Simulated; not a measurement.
# A reaction path, image by image

CH$_{2}$Cl$_{2}$F (charge -1), singlet, from a complex of CH₂ClF ([F][CH2][Cl]) + Cl, total charge -1 to a complex of CH₂ClF ([F][CH2][Cl]) + Cl, total charge -1; B3LYP-D4/cc-pVDZ. Settings:

```yaml
hamiltonian: {xc: {name: B3LYP}, dispersion: d4}
neb:
  images: 3
  climbing: true
  max_iterations: 25
  initial_path: idpp
```

First end:

```
6
angstrom
Cl -1.0962 -1.5781 0.5525
C -0.2897 -0.2251 -0.2977
F 0.1853 -0.6822 -1.4935
Cl 1.7390 1.7877 1.3979
H 0.5197 0.1754 0.3306
H -1.0581 0.5223 -0.4896
```

Second end:

Cl1  (-1.759, -1.582, 1.485)
C2  (0.274, 0.197, -0.277)
F3  (0.747, -0.244, -1.478)
Cl4  (0.974, 1.817, 0.047)
H5  (0.571, -0.474, 0.523)
H6  (-0.808, 0.286, -0.300)
(Å)

The ends were relaxed with PBE0-D4 in triple zeta, so they are not quite minima here (largest force components 0.59 and 0.75 eV/Å).

Energies along the converged band: It took 11 iterations. Path lengths are measured after rigid turns and shifts between images are taken out.
```
       image  path length (Å)  energy (kcal/mol)
           0             0.00               0.00
           1             0.95              -0.34
2 (climbing)             1.89               7.43
           3             2.59              -0.07
           4             3.28               0.40
```
The barrier is narrow on this path: one image carries it, so the band shows its height but not its shape.
Energies count from the first end.

The images between the ends:
Image 1:
```json
{"atom": "Cl1", "x (Å)": "-1.3319", "y (Å)": "-1.6325", "z (Å)": "0.4978"}
{"atom": "C2", "x (Å)": "-0.2008", "y (Å)": "-0.3000", "z (Å)": "-0.1556"}
{"atom": "F3", "x (Å)": "0.2343", "y (Å)": "-0.6933", "z (Å)": "-1.3853"}
{"atom": "Cl4", "x (Å)": "1.4747", "y (Å)": "2.1754", "z (Å)": "0.7230"}
{"atom": "H5", "x (Å)": "0.6292", "y (Å)": "-0.1591", "z (Å)": "0.5472"}
{"atom": "H6", "x (Å)": "-0.8054", "y (Å)": "0.6095", "z (Å)": "-0.2270"}
```

Image 2:
```json
{"atom": "Cl1", "x (Å)": "-1.4987", "y (Å)": "-1.7647", "z (Å)": "0.5897"}
{"atom": "C2", "x (Å)": "0.0173", "y (Å)": "-0.0231", "z (Å)": "-0.0589"}
{"atom": "F3", "x (Å)": "0.3844", "y (Å)": "-0.5059", "z (Å)": "-1.2288"}
{"atom": "Cl4", "x (Å)": "1.3422", "y (Å)": "1.9730", "z (Å)": "-0.0675"}
{"atom": "H5", "x (Å)": "0.5978", "y (Å)": "-0.3081", "z (Å)": "0.8055"}
{"atom": "H6", "x (Å)": "-0.8430", "y (Å)": "0.6288", "z (Å)": "-0.0399"}
```

Image 3:
```json
{"atom": "Cl1", "x (Å)": "-1.7058", "y (Å)": "-1.6874", "z (Å)": "1.1928"}
{"atom": "C2", "x (Å)": "0.2356", "y (Å)": "0.2099", "z (Å)": "-0.1907"}
{"atom": "F3", "x (Å)": "0.5256", "y (Å)": "-0.4837", "z (Å)": "-1.3210"}
{"atom": "Cl4", "x (Å)": "1.2284", "y (Å)": "1.8074", "z (Å)": "-0.2398"}
{"atom": "H5", "x (Å)": "0.5368", "y (Å)": "-0.3359", "z (Å)": "0.7077"}
{"atom": "H6", "x (Å)": "-0.8206", "y (Å)": "0.4897", "z (Å)": "-0.1489"}
```

The band counts as converged below 0.05 eV/Å. The run took about 36 s on 4 CPU threads of an Arm Neoverse V2 (shared host).
